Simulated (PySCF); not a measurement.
# CH2F2 (difluoromethane) at SCS-MP2/aug-cc-pVDZ

Aim: the vertical electron affinity of CH2F2 (difluoromethane) at SCS-MP2/aug-cc-pVDZ, from 2 runs. Input form: a Python script.

The calculation is run with PySCF 2.14.0.

4 further runs of the same task are left out: 4 set aside as unsound or not needed. Runs told in other sessions of the task aren't counted.

## (1) The system as given

CH2F2: 5 atoms, total charge 0, spin state singlet. SMILES: `FCF`. Geometry: relaxed at PBE0-D4/def2-TZVP.

Bond lengths: F1–C2 1.351 Å, C2–F3 1.351 Å, C2–H4 1.093 Å, C2–H5 1.094 Å. Angles: F1–C2–F3 108.6°, F1–C2–H4 108.8°, F1–C2–H5 108.8°, F3–C2–H4 108.8°, F3–C2–H5 108.8°, H4–C2–H5 113.0°.

## (2) The energy at SCS-MP2/aug-cc-pVDZ

Input file job.py:

```python
from pyscf import gto, mp

mol = gto.M(
    atom='''
F     -2.028243     0.361316     1.319596
C      0.019086    -0.031936    -0.155524
F      2.060746    -0.338639     1.347753
H     -0.269664    -1.762926    -1.246274
H      0.312372     1.633101    -1.343784
''',
    spin=0,
    unit='bohr',
    charge=0,
    verbose=4,
    max_memory=1860,
    basis='aug-cc-pvdz',
)

mf = mol.RHF()
mf.conv_tol = 1e-10
mf.kernel()
if not mf.converged:
    mf = mf.newton().run(mf.mo_coeff, mf.mo_occ)

pt = mp.MP2(mf, frozen=3).run()
e_final = mf.e_tot + 1.2 * pt.e_corr_os + pt.e_corr_ss / 3
print(f'total energy: {e_final:.8f} hartree')
```

On the command line:

```bash
$ OMP_NUM_THREADS=1 python job.py
```

The log of the run:

```text
PySCF version 2.14.0

[INPUT] num. atoms = 5
[INPUT] num. electrons = 26
[INPUT] charge = 0
[INPUT] spin (= nelec alpha-beta = 2S) = 0
[INPUT] symmetry False subgroup None
[INPUT] Mole.unit = bohr
[INPUT] Symbol           X                Y                Z      unit          X                Y                Z       unit  Magmom
[INPUT]  1 F     -1.073299973808   0.191200193141   0.698300130821 AA   -2.028243000000   0.361316000000   1.319596000000 Bohr   0.0
[INPUT]  2 C      0.010099876248  -0.016899803408  -0.082299756551 AA    0.019086000000  -0.031936000000  -0.155524000000 Bohr   0.0
[INPUT]  3 F      1.090499820695  -0.179200041529   0.713200173549 AA    2.060746000000  -0.338639000000   1.347753000000 Bohr   0.0
[INPUT]  4 H     -0.142700043406  -0.932900263738  -0.659499799362 AA   -0.269664000000  -1.762926000000  -1.246274000000 Bohr   0.0
[INPUT]  5 H      0.165300143730   0.864199832331  -0.711099869199 AA    0.312372000000   1.633101000000  -1.343784000000 Bohr   0.0

nuclear repulsion = 77.4682153341307
number of shells = 34
number of NR pGTOs = 127
number of NR cGTOs = 87
basis = aug-cc-pvdz
ecp = {}

******** <class 'pyscf.scf.hf.RHF'> ********
method = RHF
initial guess = minao
damping factor = 0
level_shift factor = 0
DIIS = <class 'pyscf.scf.diis.CDIIS'>
diis_start_cycle = 1
diis_space = 8
diis_damp = 0
SCF conv_tol = 1e-10
SCF conv_tol_grad = None
SCF max_cycles = 50
direct_scf = True
direct_scf_tol = 1e-13
Set gradient conv threshold to 1e-05
Initial guess from minao.
init E= -238.147034968802
  HOMO = -0.370889600582638  LUMO = 0.0368511382305172  gap/eV = 11.09519
cycle= 1 E= -237.838957877122  delta_E= 0.308  |g|= 0.661  |ddm|= 2.21
  HOMO = -0.554141019836774  LUMO = 0.0268574972384634  gap/eV = 15.80977
cycle= 2 E= -237.907429719729  delta_E= -0.0685  |g|= 0.381  |ddm|= 0.615
  HOMO = -0.54336615234828  LUMO = 0.0331697628584795  gap/eV = 15.68834
cycle= 3 E= -237.931104784845  delta_E= -0.0237  |g|= 0.0452  |ddm|= 0.227
  HOMO = -0.532160906710732  LUMO = 0.0341539100342985  gap/eV = 15.41021
cycle= 4 E= -237.931678032061  delta_E= -0.000573  |g|= 0.014  |ddm|= 0.0622
  HOMO = -0.535220561678741  LUMO = 0.0342644065389512  gap/eV = 15.49648
cycle= 5 E= -237.931747734779  delta_E= -6.97e-05  |g|= 0.00285  |ddm|= 0.021
  HOMO = -0.535243640758474  LUMO = 0.0342466043486267  gap/eV = 15.49662
cycle= 6 E= -237.931752766241  delta_E= -5.03e-06  |g|= 0.000627  |ddm|= 0.00606
  HOMO = -0.535224945142521  LUMO = 0.034274995216661  gap/eV = 15.49688
cycle= 7 E= -237.931752984968  delta_E= -2.19e-07  |g|= 0.000117  |ddm|= 0.00122
  HOMO = -0.535214087579583  LUMO = 0.0342770881220353  gap/eV = 15.49664
cycle= 8 E= -237.931752993058  delta_E= -8.09e-09  |g|= 1.98e-05  |ddm|= 0.000268
  HOMO = -0.535212129755497  LUMO = 0.0342774586126291  gap/eV = 15.49660
cycle= 9 E= -237.931752993279  delta_E= -2.21e-10  |g|= 3.72e-06  |ddm|= 4.25e-05
  HOMO = -0.535212198408126  LUMO = 0.0342775220254934  gap/eV = 15.49660
cycle= 10 E= -237.931752993288  delta_E= -9.21e-12  |g|= 5.66e-07  |ddm|= 9.67e-06
  HOMO = -0.535212188127721  LUMO = 0.03427752486758  gap/eV = 15.49660
Extra cycle  E= -237.931752993288  delta_E=    0  |g|= 2.24e-07  |ddm|= 1.04e-06
converged SCF energy = -237.931752993288

******** <class 'pyscf.mp.mp2.RMP2'> ********
nocc = 10, nmo = 84
frozen orbitals 3
E(RMP2) = -238.483878216346  E_corr = -0.55212522305785
E(SCS-RMP2) = -238.468583218464  E_corr = -0.536830225175409
E_corr(same-spin) = -0.145061587493088
E_corr(oppo-spin) = -0.407063635564761
total energy: -238.46858322 hartree
```

Wall time 0.92 s (1 thread of AMD EPYC 9R45 (Zen 5), shared host); peak memory 0.2 GiB.

## (3) The doublet anion at the same level

Input file run.py:

```python
from pyscf import gto, scf, mp

mol = gto.Mole()
mol.atom = '''
F     -2.028243     0.361316     1.319596
C      0.019086    -0.031936    -0.155524
F      2.060746    -0.338639     1.347753
H     -0.269664    -1.762926    -1.246274
H      0.312372     1.633101    -1.343784
'''
mol.charge = -1
mol.basis = 'aug-cc-pvdz'
mol.max_memory = 1860
mol.spin = 1
mol.verbose = 3
mol.unit = 'bohr'
mol.build()

myscf = scf.UHF(mol)
myscf.conv_tol = 1e-10
myscf.kernel()
if not myscf.converged:
    myscf = myscf.newton().run(myscf.mo_coeff, myscf.mo_occ)

pt = mp.MP2(myscf, frozen=3).run()
energy = myscf.e_tot + 1.2 * pt.e_corr_os + pt.e_corr_ss / 3
print('E(%s) = %.9f' % ('SCS-MP2', energy))
```

On the command line:

```bash
$ OMP_NUM_THREADS=1 python run.py
```

The log of the run:

```text
converged SCF energy = -237.898229544206  <S^2> = 0.75013392  2S+1 = 2.0001339
E(UMP2) = -238.453661458869  E_corr = -0.555431914663172
E(SCS-UMP2) = -238.437457454318  E_corr = -0.539227910112538
E(SCS-MP2) = -238.437457454
```

Run time: 1.4 s. Hardware: 1 thread of AMD EPYC 9R45 (Zen 5), shared host; peak memory 0.21 GiB.

## (4) What came out

At SCS-MP2/aug-cc-pVDZ, 3 core orbitals frozen:

```
                                                                 quantity          value
                                              singlet CH2F2: total energy  -238.46858 Eh
                      singlet CH2F2: dipole moment (Hartree–Fock density)         2.18 D
                       singlet CH2F2: HOMO energy (Hartree–Fock orbitals)      -14.56 eV
                       singlet CH2F2: LUMO energy (Hartree–Fock orbitals)        0.93 eV
                     singlet CH2F2: HOMO–LUMO gap (Hartree–Fock orbitals)       15.50 eV
               singlet CH2F2: correlation energy (3 core orbitals frozen)     -536.8 mEh
                                              doublet anion: total energy  -238.43746 Eh
doublet anion: HOMO energy (Hartree–Fock orbitals) (highest over α and β)        0.89 eV
 doublet anion: LUMO energy (Hartree–Fock orbitals) (lowest over α and β)        3.89 eV
               doublet anion: correlation energy (3 core orbitals frozen)     -539.2 mEh
                         doublet anion: ⟨S²⟩ of the reference determinant          0.750
                        vertical electron affinity (to the doublet anion)      -0.847 eV
```

What this shows: The anion lies 0.85 eV (19.5 kcal/mol) above the neutral: the electron isn't bound at this level, and such a value depends on the basis. Mulliken charges (singlet CH2F2) of the mean-field density run from -0.53 on F3 to +1.33 on C2; in a basis this large or diffuse they mean little. The HOMO (doublet anion) lies at positive energy, 0.89 eV: the electron is unbound at this level or held by a compact basis; values depend on the basis.
